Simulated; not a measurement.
Starting guesses with DIIS over 6 matrices: SCF starting guesses in the sto-3g basis, for LiF, spin multiplicity 1. Computed by a small program with PySCF. 

Geometry (angstrom):
```
atom       x       y       z
Li    0.0000  0.0000  0.0000
F     0.0000  0.0000  1.6970
```

lowest restricted solution found by these runs and by PySCF = -105.344188 hartree

RHF with one setting changed at a time; a run stops when the energy changes by less than 1e-09 hartree and the error matrix is below 1e-5. Starts: the lowest orbitals of the core Hamiltonian, of the Wolfsberg-Helmholz matrix (K = 1.75), projected atomic densities, random orbitals, and the highest orbitals of the core Hamiltonian (a deliberately bad start).

Largest element of the error matrix X^T (FDS - SDF) X:
```
iteration     core  Wolfsberg-Helmholz  atomic densities   random  highest core orbitals
1          3.8e-01             5.7e-01           6.7e-01  7.0e+00                1.3e-01
2          1.8e+00             1.8e-01           1.7e-01  2.2e-01                4.5e-01
3          8.4e-02             6.5e-02           1.4e-01  1.6e+00                4.3e-01
4          1.3e-02             1.1e-02           7.4e-03  5.8e-02                4.1e-01
5          4.4e-03             5.8e-03           3.0e-03  1.6e-02                4.1e-01
6          1.6e-03             2.5e-04           6.7e-04  6.0e-03                4.1e-01
8          5.2e-05             1.0e-05           3.3e-05  4.9e-04                1.8e+00
10         1.1e-07                   -           7.5e-08  2.0e-05                1.6e-02
14               -                   -                 -        -                3.5e-05
```

How each run ends:
```
run                    iterations  E (hartree)         state
core                           10  -105.344188  lowest found
Wolfsberg-Helmholz              9  -105.344188  lowest found
atomic densities               10  -105.344188  lowest found
random                         12  -105.344188  lowest found
highest core orbitals          16  -105.344188  lowest found
```

5 of 5 runs reach the lowest restricted solution found, in 9 to 16 iterations (fastest: Wolfsberg-Helmholz). The first errors are 4e-01, 6e-01, 7e-01, 7e+00, 1e-01; the deliberately bad start has the smallest one, so a small first error does not mark a good start.

Timing: the run behind this (2 atoms in its input) took 0.68 s on one thread of Intel Xeon at 2.6 GHz. The host was shared with other jobs, which can slow a run.
